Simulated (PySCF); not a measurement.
## What PySCF settings do for F2S

Base input, run as `OMP_NUM_THREADS=1 python input.py` with PySCF 2.14:

```python
from pyscf import gto, scf
from pyscf.geomopt.geometric_solver import optimize

mol = gto.M(
    atom='S -0.5555 0.0915 0; F 0.4674 -0.077 1.2061; F 0.4674 -0.077 -1.2061',
    basis='6-31g*',
    charge=0,
    spin=0,
    symmetry=True,
    verbose=4,
)
mf = scf.RHF(mol)
mf.kernel()
mol_eq = optimize(mf, maxsteps=30)
print('optimised geometry (angstrom)')
print(mol_eq.tostring('raw'))
print('orbital energies (hartree):', mf.mo_energy[..., max(0, mol.nelec[1]-3):mol.nelec[0]+3].round(4))
```

Base result: E(SCF) = -596.308106 Eh, 9 cycles. The last line lists the levels of the start geometry.

Run time: 7.9 s on 1 thread of Arm Neoverse N1 (shared host), peak memory 0.14 GiB.

Each row names what differs from the base; energies in brackets are changes from the base.

| change | result | wall time (s) |
| --- | --- | --- |
| spin-free X2C: off → on [basis contracted without relativity] | E(SCF) = -597.434497 Eh, 9 cycles | 8.8 |
| step after the SCF: optimize → stability; point-group symmetry: on → off | E(SCF) = -596.308106 Eh (+0.0000 eV), 9 cycles, μ(SCF) = 1.61 D, internal stable; real -> complex stable; RHF/RKS -> UHF/UKS stable | 2 |
| level shift (hartree): none → 5 [unsound on purpose] | not converged: SCF after 50 cycles | 8.8 |
| basis set: 6-31g* → 6-311g** | E(SCF) = -596.380128 Eh (-1.9598 eV), 9 cycles | 7.9 |
| step after the SCF: optimize → ccsd; frozen orbitals: default → 7 | E(SCF) = -596.308106 Eh (+0.0000 eV), 9 cycles, E(CCSD) − E(SCF) = -0.47872 Eh, μ(SCF) = 1.61 D | 2.7 |
| spin (2S): 0 → 2; SCF type: RHF → UHF [a high spin state] | E(SCF) = -596.206593 Eh (+2.7623 eV), 11 cycles, ⟨S²⟩ = 2.025 | 11 |
| functional: none (Hartree–Fock) → pbesol; SCF type: RHF → RKS; step after the SCF: optimize → analyze | E(SCF) = -596.215993 Eh, 8 cycles, μ(SCF) = 0.91 D | 3.4 |
| spin (2S): 0 → 4; SCF type: RHF → UHF [a high spin state] | E(SCF) = -595.953828 Eh (+9.6404 eV), 13 cycles, ⟨S²⟩ = 6.023 | 21 |
| charge: 0 → 1; spin (2S): 0 → 1; SCF type: RHF → UHF [another spin of the ion may lie lower] | E(SCF) = -595.955578 Eh (+9.5928 eV), 12 cycles, ⟨S²⟩ = 0.766 | 9.9 |
